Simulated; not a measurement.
in.yaml

```yaml
crystal:
  periodic: [false, false, false]
  atoms:
    - {symbol: Cu, position_ang: [0.000000, 0.000000, 0.000000]}
    - {symbol: N, position_ang: [0.000000, 0.000000, 1.810200]}
basis:
  gaussian: {orbitals: 6-31G}
magnetization: {spin_polarized: false, initial_magnetization: 8}
correlation: {active_space: {window: {electrons: 4, orbitals: 8}}}
output: {forces: true}
```

```sh
$ dft run in.yaml --threads 1 --pin off --events-out ev --progress --plain --max-ram 2393MiB
```

Problem. What does the program do with this input?

Solution. Stopped by an error. The input was made wrong on purpose (far too many unpaired electrons), so the run isn't a sound calculation of what was asked.
```
420 factors; integrals over basis functions are off by at most 4.3e-4 eV
mean field evaluation 1: about -46040.9846 eV, gradient 7.4e1 eV
mean field evaluation 2: about -46042.4431 eV, gradient 7.4e1 eV
mean field evaluation 4: about -46054.0320 eV, gradient 2.3e1 eV
mean field evaluation 8: about -46055.4680 eV, gradient 3.9e-1 eV
mean field evaluation 16: about -46055.7349 eV, gradient 8.5e-3 eV
mean field evaluation 32: about -46055.1634 eV, gradient 1.3e1 eV
mean field evaluation 64: about -46056.5417 eV, gradient 3.6e-5 eV
mean field evaluation 96: about -46057.5518 eV, gradient 7.8e-1 eV
mean field evaluation 128: about -46057.2789 eV, gradient 1.6e0 eV
mean field evaluation 160: about -46057.6380 eV, gradient 5.5e-1 eV
mean field evaluation 192: about -46056.5184 eV, gradient 3.1e0 eV
mean field evaluation 224: about -46054.4783 eV, gradient 8.6e0 eV
mean field evaluation 256: about -46056.6593 eV, gradient 1.7e0 eV
mean field evaluation 288: about -46030.8883 eV, gradient 1.1e2 eV
mean field evaluation 320: about -46057.3857 eV, gradient 2.1e0 eV
mean field -46057.63906961 eV, -1692.5870168191 hartree, gradient 2.9e-6 eV, S^2 20.000000; 20 other end points of the search recorded, 0 dependent functions left out
reference -46057.63906961 eV, -1692.5870168191 hartree; 22, 14 occupied and 16, 24 virtual orbitals, 420 factors
Error: 4 electrons in 8 orbitals form no window around the highest filled level of the reference
```

Run time: the run behind this (2 atoms in its input) lasted 2.5 s of wall time on one thread of AMD EPYC 7B13. The host was shared with other jobs. The program was a development build.
